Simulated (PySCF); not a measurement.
Problem. Write a Z-matrix for `C1(C=C1)C=C` as optimised with PBE0-D3(BJ)/def2-SVP.

Solution. 
Z-matrix in Å and degrees, rows numbered from 1:
```
C 
C   1  1.3355
C   2  1.4810  1  124.87
C   3  1.5082  2  121.02  1  -149.95
C   4  1.2949  3   64.58  2  -106.63
H   1  1.0950  2  121.21  3     0.01
H   1  1.0925  2  121.67  3  -179.99
H   2  1.0979  1  119.63  3  -179.99
H   3  1.1027  2  113.35  1    -0.04
H   4  1.0870  3  144.76  5   179.04
H   5  1.0870  3  144.76  4  -179.01
```

Of the pairs four or more bonds apart, H6···H9 is among the closest relative to their van der Waals radii: 2.49 Å, 104 % of the sum of Bondi's values. The 3-membered ring C3–C4–C5 has internal angles of 50.8° to 64.6°. The 5 C–C bonds span 1.295 Å (C4=C5, drawn double) to 1.508 Å (C3–C4, drawn single), a spread of 0.213 Å.

Method: PBE0-D3(BJ)/def2-SVP geometry optimisation, gas phase in PySCF.

Point group: Cs (tolerance 0.08 Å). PBE0-D3(BJ)/def2-SVP frequencies: not computed here. The numbers are those of one conformer (C1–C2–C3–C4 -150°).

Cost: the PBE0-D3(BJ)/def2-SVP geometry optimisation behind this (11 atoms in its input) took 14 s (wall time) on one thread (processor not recorded).
